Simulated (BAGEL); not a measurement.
# NEVPT2(14,10)/6-31G(d) (density fitting with cc-pvqz-jkfit, spherical functions) run of H2S2 (SMILES SS)

Aim: the vertical ionisation energy of H2S2 at NEVPT2(14,10)/6-31G* (density fitting with cc-pvqz-jkfit, spherical functions), from 2 runs. 

The calculation is run with BAGEL 1.2.2.

7 further runs of the same task are left out: 7 set aside as unsound or not needed.

## Step 1: The molecule

H2S2: 4 atoms, total charge 0, spin state singlet. As SMILES, `SS`. The shape is that of a PBE0-D4/def2-TZVP optimisation.

Bond lengths: S1–S2 2.046 Å, S1–H3 1.347 Å, S2–H4 1.347 Å. Angles: S1–S2–H4 98.6°, S2–S1–H3 98.6°.

## Step 2: A single-point energy at NEVPT2(14,10)/6-31G(d) (density fitting with cc-pvqz-jkfit, spherical functions)

File job.json:

```json
{ "bagel": [

{
  "title": "molecule",
  "basis": "6-31gs.json",
  "df_basis": "cc-pvqz-jkfit",
  "angstrom": true,
  "geometry": [
    { "atom": "S", "xyz": [       0.784480,      -0.789210,       0.166690 ] },
    { "atom": "S", "xyz": [       0.060220,       1.121560,       0.067360 ] },
    { "atom": "H", "xyz": [      -0.225420,      -1.352590,       0.856880 ] },
    { "atom": "H", "xyz": [      -0.619290,       1.020250,      -1.090950 ] }
  ]
},

{
  "title": "hf"
},

{
  "title": "nevpt2",
  "nstate": 1,
  "nact": 10,
  "nclosed": 10,
  "maxiter": 200,
  "natocc": true,
  "ncore": 10
},

{
  "title": "print",
  "file": "orbitals.molden",
  "orbitals": true
}

]}
```

The basis set 6-31G* is read from a file made from the Basis Set Exchange's data (not shown).

Started as:

```sh
$ BAGEL_NUM_THREADS=1 BAGEL job.json > job.out
```

The log of the run:

```text
* using 1 threads per process

  ===============================================================
  ===============================================================

  *** Geometry ***

  { "atom" : "S", "xyz" : [      1.482452,     -1.491391,      0.314998 ] },
  { "atom" : "S", "xyz" : [      0.113799,      2.119441,      0.127292 ] },
  { "atom" : "H", "xyz" : [     -0.425982,     -2.556025,      1.619269 ] },
  { "atom" : "H", "xyz" : [     -1.170288,      1.927993,     -2.061597 ] },

  Number of auxiliary basis functions:      398

  Since a DF basis is specified, we compute 2- and 3-index integrals:
    o Being stored without compression. Storage requirement is 0.005 GB

  Number of basis functions:       40
  Number of electrons      :       34

    * METHOD: MOLECULE                             0.12

  *** RHF ***

  === Nuclear Repulsion ===
    85.4431433822

      * DIIS with orbital gradients will be used.

  === RHF iteration (6-31gs.json) ===
      0       -796.14214665          0.01215461           0.02
      1       -796.16843867          0.00302358           0.02
      2       -796.17039111          0.00093739           0.02
      3       -796.17060967          0.00013174           0.02
      4       -796.17061728          0.00003982           0.02
      5       -796.17061785          0.00001070           0.02
      6       -796.17061795          0.00000437           0.02
      7       -796.17061797          0.00000145           0.02
      8       -796.17061797          0.00000044           0.02
      9       -796.17061797          0.00000010           0.02
     10       -796.17061797          0.00000003           0.02
     11       -796.17061797          0.00000001           0.02
    * SCF iteration converged.

    * Permanent dipole moment:
           (    0.543104,     0.213682,     0.150486) a.u.

    * METHOD: HF                                   0.25

    * freezing 10 orbitals
  ---------------------------
      CASSCF calculation
  ---------------------------

    * nstate   :      1
    * nclosed  :     10
    * nact     :     10
    * nvirt    :     20
  === CASSCF iteration (6-31gs.json) ===

    * Using the second-order algorithm

      0  0      -796.19738550     2.75e-03      0.26

      1  0      -796.22497862     1.45e-03      0.30

      2  0      -796.22716212     3.35e-04      0.30

      3  0      -796.22747329     1.85e-04      0.30

      4  0      -796.22755653     1.04e-04      0.29

      5  0      -796.22758071     5.74e-05      0.29

      6  0      -796.22758787     3.15e-05      0.30

      7  0      -796.22758999     1.72e-05      0.29

      8  0      -796.22759062     9.38e-06      0.30

      9  0      -796.22759080     5.10e-06      0.29

     10  0      -796.22759086     2.78e-06      0.32

     11  0      -796.22759087     1.51e-06      0.30

     12  0      -796.22759088     8.20e-07      0.29

     13  0      -796.22759088     4.45e-07      0.30

     14  0      -796.22759088     2.42e-07      0.30

     15  0      -796.22759088     1.31e-07      0.30

     16  0      -796.22759088     7.14e-08      0.31

     17  0      -796.22759088     3.87e-08      0.31

     18  0      -796.22759088     2.10e-08      0.31

     19  0      -796.22759088     1.14e-08      0.31

     20  0      -796.22759088     6.22e-09      0.29

    * Second-order optimization converged. *

     guess   0:   closed 1111111...           open ..........

  === FCI iteration ===

      0  0      -796.16969747     2.32e-03      0.01
      1  0      -796.22318862     7.29e-04      0.01
      2  0      -796.22719588     2.19e-04      0.01
      3  0      -796.22754243     7.49e-05      0.01
      4  0      -796.22758338     3.09e-05      0.01
      5  0      -796.22758981     1.22e-05      0.01
      6  0      -796.22759071     4.72e-06      0.01
      7  0      -796.22759085     1.79e-06      0.01
      8  0      -796.22759088     7.22e-07      0.01
      9  0      -796.22759088     2.70e-07      0.01
     10  0      -796.22759088     9.29e-08      0.01
     11  0      -796.22759088     3.10e-08      0.01
     12  0      -796.22759088     1.06e-08      0.01
     13  0      -796.22759088     3.88e-09      0.01
     14  0      -796.22759088     1.55e-09      0.01
     15  0      -796.22759088     5.71e-10      0.01
     16  0      -796.22759088     2.20e-10      0.01
     17  0 *    -796.22759088     8.98e-11      0.01

     * ci vector, state   0, <S^2> = 0.0000
       2222222...     0.9770898725
       222222.2..    -0.1067566757
       22222.2..2    -0.0535474648
       2222.22.2.    -0.0522524040
       2222ba2.ab    -0.0521490934
       2222ab2.ba    -0.0521490934
       22222.2.2.    -0.0516080338

  === DF-NEVPT2 calculation ===

    * 3-index integral transformation done
    * assembly done

      NEVPT2 correlation energy:   -0.1728697833      0.05

          (+0)      0.0000000000
          (+0)'     0.0000000000
          (+1)      0.0000000000
          (+1)'     0.0000000000
          (+2)      0.0000000000
          (-1)      0.0000000000
          (-1)'    -0.0740872677
          (-2)     -0.0987825156

      NEVPT2 total energy:       -796.4004606625

    * METHOD: NEVPT2                              86.28

    * METHOD: PRINT                                0.00

  ===============================================================
```

Wall time 87 s (1 thread of Arm Neoverse V1, shared host); peak memory 3.1 GiB.

## Step 3: The doublet cation at the same level

File input.json:

```json
{ "bagel" : [

{
  "title" : "molecule",
  "basis" : "6-31gs.json",
  "df_basis" : "cc-pvqz-jkfit",
  "angstrom" : true,
  "geometry" : [
    { "atom" : "S", "xyz" : [    0.784480,   -0.789210,    0.166690 ] },
    { "atom" : "S", "xyz" : [    0.060220,    1.121560,    0.067360 ] },
    { "atom" : "H", "xyz" : [   -0.225420,   -1.352590,    0.856880 ] },
    { "atom" : "H", "xyz" : [   -0.619290,    1.020250,   -1.090950 ] }
  ]
},
{
  "title" : "hf",
  "charge" : 2
},
{
  "title" : "casscf",
  "nstate" : 1,
  "nact" : 10,
  "nclosed" : 10,
  "charge" : 1,
  "nspin" : 1,
  "maxiter" : 200,
  "natocc" : true
},
{
  "title" : "nevpt2",
  "nstate" : 1,
  "nact" : 10,
  "nclosed" : 10,
  "charge" : 1,
  "nspin" : 1,
  "maxiter" : 200,
  "natocc" : true,
  "ncore" : 10
},
{
  "title" : "print",
  "file" : "orbitals.molden",
  "orbitals" : true
}

]}
```

The basis set 6-31G* is read from a file made from the Basis Set Exchange's data (not shown).

Started as:

```sh
$ BAGEL_NUM_THREADS=1 BAGEL input.json > input.out
```

The log of the run:

```text
* using 1 threads per process

  ===============================================================
  ===============================================================

  *** Geometry ***

  { "atom" : "S", "xyz" : [      1.482452,     -1.491391,      0.314998 ] },
  { "atom" : "S", "xyz" : [      0.113799,      2.119441,      0.127292 ] },
  { "atom" : "H", "xyz" : [     -0.425982,     -2.556025,      1.619269 ] },
  { "atom" : "H", "xyz" : [     -1.170288,      1.927993,     -2.061597 ] },

  Number of auxiliary basis functions:      398

  Since a DF basis is specified, we compute 2- and 3-index integrals:
    o Being stored without compression. Storage requirement is 0.005 GB

  Number of basis functions:       40
  Number of electrons      :       34

    * METHOD: MOLECULE                             0.12

  *** RHF ***

  === Nuclear Repulsion ===
    85.4431433822

      * DIIS with orbital gradients will be used.

  === RHF iteration (6-31gs.json) ===
      0       -795.02360781          0.02149308           0.02
      1       -795.13217032          0.00619577           0.01
      2       -795.13865061          0.00156676           0.01
      3       -795.13965204          0.00061701           0.01
      4       -795.13994108          0.00031011           0.01
      5       -795.14005283          0.00014359           0.02
      6       -795.14007992          0.00008321           0.02
      7       -795.14009096          0.00004709           0.01
      8       -795.14009374          0.00002777           0.02
      9       -795.14009433          0.00000539           0.02
     10       -795.14009434          0.00000221           0.02
     11       -795.14009434          0.00000083           0.01
     12       -795.14009434          0.00000035           0.02
     13       -795.14009434          0.00000021           0.02
     14       -795.14009434          0.00000015           0.02
     15       -795.14009434          0.00000007           0.02
     16       -795.14009434          0.00000003           0.01
     17       -795.14009434          0.00000002           0.01
     18       -795.14009434          0.00000001           0.02
     19       -795.14009434          0.00000001           0.02
     20       -795.14009434          0.00000001           0.02
    * SCF iteration converged.

    * Permanent dipole moment:
           (    1.003314,     0.394740,     0.278011) a.u.

    * METHOD: HF                                   0.36

  ---------------------------
      CASSCF calculation
  ---------------------------

    * nstate   :      1
    * nclosed  :     10
    * nact     :     10
    * nvirt    :     20
  === CASSCF iteration (6-31gs.json) ===

    * Using the second-order algorithm

      0  0      -795.84963608     1.65e-02      0.54

      1  0      -795.88500571     1.96e-03      0.52

      2  0      -795.88903714     3.55e-04      0.52

      3  0      -795.88931493     1.60e-04      0.54

      4  0      -795.88938746     9.18e-05      0.53

      5  0      -795.88940965     5.24e-05      0.52

      6  0      -795.88941654     2.96e-05      0.54

      7  0      -795.88941868     1.67e-05      0.53

      8  0      -795.88941934     9.98e-06      0.53

      9  0      -795.88941955     8.95e-06      0.52

     10  0      -795.88941962     1.47e-05      0.53

     11  0      -795.88941968     2.86e-05      0.53

     12  0      -795.88941985     5.64e-05      0.54

     13  0      -795.88942050     1.11e-04      0.54

     14  0      -795.88942302     2.20e-04      0.56

     15  0      -795.88943277     4.30e-04      0.56

     16  0      -795.88946968     8.22e-04      0.56

     17  0      -795.88959801     1.44e-03      0.57

     18  0      -795.88994285     2.01e-03      0.57

     19  0      -795.89047273     1.89e-03      0.57

     20  0      -795.89085792     1.27e-03      0.59

     21  0      -795.89101573     7.30e-04      0.57

     22  0      -795.89106713     3.98e-04      0.55

     23  0      -795.89108313     2.16e-04      0.56

     24  0      -795.89108811     1.18e-04      0.57

     25  0      -795.89108966     6.49e-05      0.56

     26  0      -795.89109015     3.58e-05      0.58

     27  0      -795.89109031     1.99e-05      0.58

     28  0      -795.89109036     1.10e-05      0.56

     29  0      -795.89109037     6.16e-06      0.56

     30  0      -795.89109038     3.45e-06      0.56

     31  0      -795.89109038     1.93e-06      0.56

     32  0      -795.89109038     1.08e-06      0.55

     33  0      -795.89109038     6.08e-07      0.54

     34  0      -795.89109038     3.41e-07      0.55

     35  0      -795.89109038     1.92e-07      0.54

     36  0      -795.89109038     1.08e-07      0.54

     37  0      -795.89109038     6.08e-08      0.54

     38  0      -795.89109038     3.43e-08      0.54

     39  0      -795.89109038     1.93e-08      0.53

     40  0      -795.89109038     1.09e-08      0.54

     41  0      -795.89109038     6.14e-09      0.52

    * Second-order optimization converged. *

     guess   0:   closed 111111....           open ......1...

  === FCI iteration ===

      0  0      -795.82456556     1.84e-03      0.02
      1  0      -795.88458815     6.39e-04      0.01
      2  0      -795.89034330     2.12e-04      0.02
      3  0      -795.89096489     7.56e-05      0.01
      4  0      -795.89106126     3.61e-05      0.02
      5  0      -795.89108351     1.75e-05      0.01
      6  0      -795.89108836     7.99e-06      0.02
      7  0      -795.89108940     3.67e-06      0.02
      8  0      -795.89108965     1.99e-06      0.02
      9  0      -795.89108976     1.73e-06      0.02
     10  0      -795.89108989     2.21e-06      0.01
     11  0      -795.89109008     2.58e-06      0.02
     12  0      -795.89109026     2.09e-06      0.02
     13  0      -795.89109035     1.24e-06      0.02
     14  0      -795.89109037     6.31e-07      0.02
     15  0      -795.89109038     3.07e-07      0.02
     16  0      -795.89109038     1.50e-07      0.02
     17  0      -795.89109038     7.17e-08      0.02
     18  0      -795.89109038     3.19e-08      0.02
     19  0      -795.89109038     1.33e-08      0.02
    ** throwing out 1 trial vectors **
     20  0      -795.89109038     5.18e-09      0.02
    ** throwing out 1 trial vectors **
     21  0      -795.89109038     2.04e-09      0.02
    ** throwing out 1 trial vectors **
     22  0      -795.89109038     9.90e-10      0.02
    ** throwing out 1 trial vectors **
     23  0      -795.89109038     5.05e-10      0.02
    ** throwing out 1 trial vectors **
     24  0      -795.89109038     2.44e-10      0.02
    ** throwing out 1 trial vectors **
     25  0      -795.89109038     1.10e-10      0.02
    ** throwing out 1 trial vectors **
     26  0 *    -795.89109038     4.55e-11      0.01

     * ci vector, state   0, <S^2> = 0.7500
       222222a...     0.9715932819
       22222.a2..     0.1040266549
       222.22a.2.     0.0995666133
       2222.2a..2     0.0913276587

    * METHOD: CASSCF                              23.49

    * freezing 10 orbitals

  === DF-NEVPT2 calculation ===

    * 3-index integral transformation done
    * assembly done

      NEVPT2 correlation energy:   -0.1588019708      0.05

          (+0)      0.0000000000
          (+0)'     0.0000000000
          (+1)      0.0000000000
          (+1)'     0.0000000000
          (+2)      0.0000000000
          (-1)      0.0000000000
          (-1)'    -0.0803864931
          (-2)     -0.0784154777

      NEVPT2 total energy:       -796.0498923506

    * METHOD: NEVPT2                             100.81

    * METHOD: PRINT                                0.00

  ===============================================================
```

Run time: 2.1 min. Hardware: 1 thread of Arm Neoverse V1, shared host; peak memory 3.5 GiB.

## Step 4: Outcome

At NEVPT2(14,10)/6-31G* (density fitting with cc-pvqz-jkfit, spherical functions), 10 core orbitals frozen:

```
                                          quantity          value
                        singlet H2S2: total energy  -796.40046 Eh
                      doublet cation: total energy  -796.04989 Eh
vertical ionisation energy (to the doublet cation)       9.539 eV
```

**Reading.** The vertical ionisation energy comes to 9.54 eV (220 kcal/mol).
